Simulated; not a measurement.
**A rate constant, worked out**

An elementary step of CH₇NSi, closed shell (CH₅N ([CH3][NH2]) + SiH₂ → CH₇NSi ([CH3][NH][SiH3]); H–N broken or loosened, Si–H, Si–N formed or tightened). The start structure is the complex of the reactants, bound by 1.47 eV, and the electronic barrier above it is 1.671 eV by CCSD(T) at an estimated basis limit (MP2 extrapolated from triple and quadruple zeta, plus CCSD(T) − MP2 in triple zeta). Program: an electronic-structure code. Basis: def2-TZVPP and def2-QZVPP. Cores are frozen in the correlated methods. Extrapolation: Hartree–Fock as exp(−7.88 √X), correlation as X^−2.97. Harmonic wavenumbers at PBE0-D4/def2-TZVP, in cm⁻¹:

Start: 134, 206, 234, 450, 579, 747, 837, 959, 1012, 1048, 1076, 1236, 1338, 1450, 1492, 1499, 1644, 1998, 2000, 3063, 3147, 3164, 3513, 3586.

Saddle: 1574i, 174, 232, 258, 562, 619, 706, 785, 932, 1039, 1090, 1129, 1174, 1321, 1451, 1479, 1504, 1902, 2114, 2163, 3010, 3063, 3107, 3548.

Question: Work out the transition-state-theory rate constant at 300 K from these numbers alone (harmonic vibrations; rotation, path degeneracy and anharmonicity left out), and the Wigner tunnelling factor. Use 1 cm⁻¹ = 1.2398 × 10⁻⁴ eV and k_B = 8.617 × 10⁻⁵ eV/K.

Answer: Zero-point energies, half the sums: start 36412/2 cm⁻¹ = 2.2573 eV; saddle, real modes only, 33362/2 cm⁻¹ = 2.0682 eV.
Barrier with zero-point energy: 1.671 + 2.0682 − 2.2573 = 1.4819 eV.
k_BT = 0.02585 eV, so the barrier is 57.32 k_BT.
Vibrational partition functions from the zero-point level, ln q = −Σ ln(1 − exp(−hν/k_BT)): start 1.877, saddle 1.527.
k = (k_BT/h) exp(ln q‡ − ln q) exp(−E0/k_BT), with log₁₀(k_BT/h in s⁻¹) = 12.80: log₁₀ k = 12.80 + (-0.350 − 57.32)/2.3026 = -12.25, so k ≈ 6 × 10^(-13) s⁻¹.
Wigner factor: 1 + (hν‡/k_BT)²/24 = 1 + (7.55)²/24 = 3.37, too large for this simple formula to be trusted. A change of 1 kcal/mol (0.043 eV) in the barrier would change k by a factor of 5.4 at this temperature.

T1 diagnostic: at most 0.013. The restricted Hartree–Fock reference is unstable towards an unrestricted one at one or more of these structures.

Losses and insertions of silylenes and their heavier kin drive the gas-phase chemistry of silicon and germanium vapour deposition.

Labels in which every atom is bracketed show which atoms are joined, not bond orders.

For scale, one of the runs: CCSD(T)/def2-TZVPP, 202 basis functions, launched by `dft run in.yaml --threads 2 --pin off --events-out ev --progress --plain --max-ram 4352MiB`. The run took 39 s on 2 CPU threads of an Arm Neoverse V2 (shared host), with 2.5 GiB of host memory at its peak.
